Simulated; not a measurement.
# C2FO: where a starting geometry ends

The starting geometry of this gas-phase doublet was optimised with GFN2-xTB.

```xyz
4

C     0.5239   -0.8266    0.4857
C     0.2231    1.0038   -1.0837
F     0.7323    2.2111   -0.7985
O     0.4661    0.1496   -0.1606
```

Q: Predict what becomes of its bonds when it is optimised with B3LYP-D3(BJ)/def2-SVP.

A: It loosens into CO + CF, which stay close as a complex. Contacts that open: C2–O4 (1.28 → 2.91 Å).

The energy falls by 1.80 eV over 22 steps:

```
step  E − E(last) (eV)
   1             1.797
   3             1.450
   6             0.615
   8             0.099
  10             0.004
  13             0.001
  15             0.000
  17             0.000
  20             0.000
  22             0.000
```

Final geometry (Å):

```yaml
atoms:
  - { symbol: C, position_ang: [0.5319, -1.3337, 0.7802] }
  - { symbol: C, position_ang: [0.0757, 1.6500, -1.7176] }
  - { symbol: F, position_ang: [0.7042, 2.4990, -1.0089] }
  - { symbol: O, position_ang: [0.6336, -0.2773, 0.3894] }
```

The end wasn't checked by frequencies. Open shells are spin-unrestricted. Run with an electronic-structure code, 66 s on 1 thread of Intel(R) Xeon(R) Platinum 8488C (Sapphire Rapids), on a shared host.
